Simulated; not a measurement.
The input, for the program:

```yaml
crystal:
  periodic: [false, false, false]
  atoms:
    - {symbol: Sn, position_ang: [0.000000, 0.000000, 0.000000]}
    - {symbol: H, position_ang: [0.000000, 0.000000, 1.443000]}
basis:
  gaussian: {orbitals: def2-TZVPP}
total_charge: 1
hamiltonian: {xc: pbe0}
correlation: {method: fic_mrcisd_q, electrons: outside_noble_gas, active_space: {window: {electrons: 2, orbitals: 2}}}
accuracy: high
scf: {lower_state_search: off}
```

```sh
$ dft run in.yaml --threads 1 --pin off --events-out ev --progress --plain --max-ram 2393MiB
```

(1) What does the program do with this input?

Results:

(1) Refused. The input was made wrong on purpose (active space on a functional), so the run isn't a sound calculation of what was asked.
```
Error: invalid value for `correlation.active_space`: it starts from restricted Hartree–Fock orbitals; set hamiltonian.xc: hf without magnetization.spin_polarized
```

Timing: the run behind this (2 atoms in its input) lasted 0.03 s of wall time on one thread of Arm Neoverse V1. The host was shared with other jobs. The program was a development build.
